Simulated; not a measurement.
Born–Oppenheimer molecular dynamics of BH$_{7}$NP (10 atoms, charge 0, multiplicity 1). It starts at the highest image of a converged band. Of that band: Neighbouring images differ by up to 1.6 eV, so the band resolves the path poorly. A vibrational analysis at the climbing image gives one clearly imaginary mode, 1234i cm⁻¹: a first-order saddle point.

The calculation used RKS r2SCAN/6-31G*.

| Item | Value |
| --- | --- |
| ensemble | NVE (velocity Verlet) |
| time step | 0.5 fs |
| steps asked | 200 |
| starting velocities drawn for | 300 K |
| seed | 6770 |

Frames 2.5 fs apart, positions in Å.

Velocities at 35 fs (Å/ps):

```
B 4.69 -14.72 -0.60
N 3.19 -19.51 4.10
H 5.30 -12.78 3.16
H -5.03 2.90 7.81
H 16.92 -30.50 2.98
H 17.89 -49.02 4.77
P -4.17 14.32 1.01
H 7.03 10.03 -49.62
H 6.32 -4.30 -48.90
H -14.79 72.71 -1.70
```

```xyz
10
Properties=species:S:1:pos:R:3 time_fs=35 energy_less_start_eV=-1.252 T=1512
B 0.169 -0.228 0.499
N 0.014 -0.524 1.838
H -0.810 -0.923 2.279
H 0.713 -0.173 2.474
H 1.213 0.289 0.146
H -0.685 -0.594 -0.340
P -0.617 2.530 0.316
H -1.542 3.631 0.436
H 0.463 3.474 0.164
H -0.613 2.281 1.840
10
Properties=species:S:1:pos:R:3 time_fs=37.5 energy_less_start_eV=-1.419 T=1672
B 0.180 -0.266 0.493
N 0.023 -0.572 1.849
H -0.794 -0.955 2.285
H 0.696 -0.172 2.502
H 1.246 0.210 0.157
H -0.621 -0.707 -0.308
P -0.628 2.566 0.320
H -1.528 3.652 0.311
H 0.476 3.451 0.057
H -0.638 2.479 1.785
10
Properties=species:S:1:pos:R:3 time_fs=40 energy_less_start_eV=-1.406 T=1660
B 0.191 -0.309 0.485
N 0.034 -0.617 1.861
H -0.794 -0.996 2.293
H 0.662 -0.191 2.534
H 1.260 0.135 0.169
H -0.545 -0.805 -0.265
P -0.639 2.602 0.324
H -1.531 3.682 0.183
H 0.486 3.410 -0.017
H -0.638 2.701 1.685
10
Properties=species:S:1:pos:R:3 time_fs=42.5 energy_less_start_eV=-1.408 T=1662
B 0.206 -0.356 0.483
N 0.047 -0.658 1.871
H -0.802 -1.042 2.294
H 0.625 -0.222 2.570
H 1.269 0.077 0.176
H -0.506 -0.905 -0.260
P -0.650 2.637 0.325
H -1.550 3.724 0.049
H 0.498 3.363 -0.065
H -0.612 2.942 1.655
10
Properties=species:S:1:pos:R:3 time_fs=45 energy_less_start_eV=-1.438 T=1690
B 0.224 -0.409 0.490
N 0.057 -0.698 1.879
H -0.795 -1.085 2.272
H 0.601 -0.252 2.611
H 1.282 0.048 0.172
H -0.505 -1.002 -0.289
P -0.663 2.672 0.324
H -1.559 3.754 -0.087
H 0.518 3.323 -0.103
H -0.570 3.199 1.695
10
Properties=species:S:1:pos:R:3 time_fs=47.5 energy_less_start_eV=-1.322 T=1579
B 0.242 -0.471 0.502
N 0.067 -0.735 1.885
H -0.785 -1.132 2.236
H 0.586 -0.285 2.639
H 1.289 0.042 0.160
H -0.500 -1.066 -0.307
P -0.677 2.708 0.324
H -1.537 3.757 -0.215
H 0.542 3.292 -0.143
H -0.528 3.436 1.693
10
Properties=species:S:1:pos:R:3 time_fs=50 energy_less_start_eV=-1.411 T=1665
B 0.262 -0.538 0.516
N 0.076 -0.768 1.889
H -0.792 -1.194 2.200
H 0.575 -0.324 2.643
H 1.273 0.044 0.149
H -0.472 -1.086 -0.289
P -0.691 2.746 0.327
H -1.486 3.738 -0.330
H 0.555 3.260 -0.188
H -0.501 3.617 1.591
10
Properties=species:S:1:pos:R:3 time_fs=52.5 energy_less_start_eV=-1.528 T=1777
B 0.286 -0.608 0.529
N 0.082 -0.802 1.891
H -0.788 -1.259 2.170
H 0.578 -0.358 2.643
H 1.231 0.041 0.146
H -0.439 -1.088 -0.252
P -0.704 2.787 0.332
H -1.427 3.719 -0.442
H 0.547 3.217 -0.236
H -0.496 3.737 1.405
10
Properties=species:S:1:pos:R:3 time_fs=55 energy_less_start_eV=-1.432 T=1686
B 0.315 -0.673 0.543
N 0.085 -0.838 1.892
H -0.760 -1.317 2.154
H 0.591 -0.388 2.649
H 1.188 0.032 0.151
H -0.437 -1.111 -0.234
P -0.716 2.829 0.339
H -1.377 3.712 -0.560
H 0.524 3.156 -0.286
H -0.506 3.844 1.209
10
Properties=species:S:1:pos:R:3 time_fs=57.5 energy_less_start_eV=-1.430 T=1683
B 0.346 -0.734 0.556
N 0.086 -0.874 1.894
H -0.735 -1.381 2.167
H 0.599 -0.426 2.646
H 1.172 0.021 0.160
H -0.463 -1.167 -0.241
P -0.727 2.869 0.342
H -1.341 3.701 -0.679
H 0.505 3.077 -0.338
H -0.512 4.016 1.083
10
Properties=species:S:1:pos:R:3 time_fs=60 energy_less_start_eV=-1.368 T=1623
B 0.373 -0.790 0.562
N 0.088 -0.911 1.899
H -0.718 -1.453 2.206
H 0.602 -0.471 2.640
H 1.190 0.004 0.170
H -0.471 -1.241 -0.235
P -0.739 2.910 0.344
H -1.312 3.664 -0.778
H 0.495 2.980 -0.384
H -0.509 4.227 1.004
10
Properties=species:S:1:pos:R:3 time_fs=62.5 energy_less_start_eV=-1.300 T=1558
B 0.394 -0.841 0.560
N 0.089 -0.951 1.906
H -0.683 -1.516 2.252
H 0.615 -0.511 2.647
H 1.228 -0.036 0.189
H -0.431 -1.319 -0.203
P -0.751 2.954 0.344
H -1.290 3.593 -0.844
H 0.489 2.876 -0.405
H -0.505 4.380 0.910
```

Of the whole run (100 fs, mean temperature of the second half 1673 K): The conserved energy stayed within 0.14 meV per atom of its start (net change 0.016 meV per atom), so the integration is sound. The kinetic energy rose, since the run started high on the potential surface and went downhill. It ends in pieces (BH4N + H3P), so much of that is their flight and rotation, not heat. A run of 0.1 ps of so small a system gives no equilibrium averages. The orbitals stay closed-shell, which can raise the energy where a bond breaks towards radicals; this wasn't checked here.

Time of the run: 10 min on 1 thread of Arm Neoverse V1, with other jobs on the host, peak memory 0.12 GiB.
